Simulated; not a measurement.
Spin states of SiCl4, started from a rough parent molecule geometry. Each multiplicity (1, 3) was relaxed separately from this start (or a copy with other small noise):

```xyz
5

Cl    -1.2296    -1.1649    -1.1115
Si     0.0188    -0.0073    -0.0015
Cl    -0.7764     1.8554     0.0612
Cl     0.1447    -0.7311     1.8785
Cl     1.8424     0.0479    -0.8268
```

Charge 0. Energies are electronic, without zero-point terms. Runs at multiplicity 5 are not shown (unconverged, doubtful or too high), so this orders the listed states alone. The multiplicity alone is fixed; the spatial state is the one that the search reached.

Results with B3LYP (VWN5)/def2-TZVP (unrestricted):

```tsv
state	ΔE (kcal/mol)	<S²>	point group	bonding	Hessian
singlet	0.0	0.00	Td	same bonds, tetrahedral	minimum
triplet	98.3	2.01	C1	complex of Cl3Si + Cl (closest contact Cl···Cl 2.8 Å), Cl[Si](Cl)Cl.[Cl]	minimum
```

- singlet: distances Si2–Cl1 2.036 Å, Si2–Cl3 2.036 Å, Si2–Cl4 2.036 Å, Si2–Cl5 2.036 Å; angles at Si2 109, 109, 109, 109, 109, 109°.
- triplet: distances Si2–Cl1 2.054 Å, Si2–Cl3 2.061 Å, Si2–Cl5 2.102 Å; angles at Si2 107, 109, 110°.

triplet: Which piece holds the spin is not read from the run.
